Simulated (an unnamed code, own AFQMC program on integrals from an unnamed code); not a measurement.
## CH$_{2}$ClNSi, singlet: AFQMC among the cluster methods

```yaml
atoms:
  - { symbol: N, position_ang: [0.7192, -2.1966, 0.8753] }
  - { symbol: C, position_ang: [0.4158, -1.1527, 0.4719] }
  - { symbol: Si, position_ang: [-0.0510, 0.5257, -0.1676] }
  - { symbol: Cl, position_ang: [-1.9058, 0.3863, -1.0350] }
  - { symbol: H, position_ang: [0.9587, 0.9201, -1.1790] }
  - { symbol: H, position_ang: [-0.0949, 1.4532, 0.9881] }
```

Connectivity, by distances: N–C–SiH2–Cl.

Basis def2-TZVP. Noble-gas cores (and the filled d shells of Ga–Kr and In–Xe) are frozen. AFQMC by an in-house program on the Cholesky factors that the unnamed code writes for its CCSD(T) run. ph-AFQMC/CISD is guided by a CISD state made of CCSD amplitudes; releasing the constraint for a short imaginary time cuts its bias at the price of noise, slowly where states lie close. Uncertainties: one standard error, sampling alone.

Determinant: RHF, the one that the program's search chose, which needn't be the lowest solution. The geometry is a PBE0/def2-SVP stationary point of this or a neighbouring charge and spin state.

No full CI on the walks' own integrals is used here. The released AFQMC energy serves as the reference, which it does only where one determinant dominates, the energy is flat over the last release times and near the phaseless one (40 meV or 2 meV an electron, half that with transition metals). On small molecules, where full CI could be run and the noise was under 10 meV, such values lay within 10 meV of it in 19 cases of 20, a flattering rate, since the rule was set on those same cases; what remains of the bias isn't in the error bar.

Cautions: the released value is read at 1.00 1/Eh with a noise of 13 meV, more than in the cases checked (meV from the phaseless value at times in 1/Eh: -17 ± 11 at 0.24, -10 ± 11 at 0.50, -26 ± 13 at 1.00).

* T1 diagnostic: 0.0121
* weight of the determinant in the CISD state: 0.783
* size of the correlated space: 22 electrons in 136 orbitals

Reference: AFQMC with the constraint released, correlation energy -18.997 ± 0.013 eV.

| level | E − E(reference) (kJ/mol) | share of correlation (%) |
| --- | --- | --- |
| HF | 1833.0 ± 1.2 | 0.00 |
| MP2 | 174.5 ± 1.2 | 90.48 |
| CCSD | 91.1 ± 1.2 | 95.03 |
| CCSD(T) | 7.5 ± 1.2 | 99.59 |
| ph-AFQMC/CISD | 2.5 ± 1.4 | 99.86 |

Released energies are given only where the last usable release times agree within the noise; a slower fall can still hide under it.

Wall times with 6 atoms in the input: CCSD(T)/def2-TZVP in the unnamed code, 4.2 s, on one NVIDIA H100 GPU, with one thread of AMD EPYC 7R13 (Zen 3). The hosts and some GPUs were shared, so the times are rough. The unnamed code was a development build.
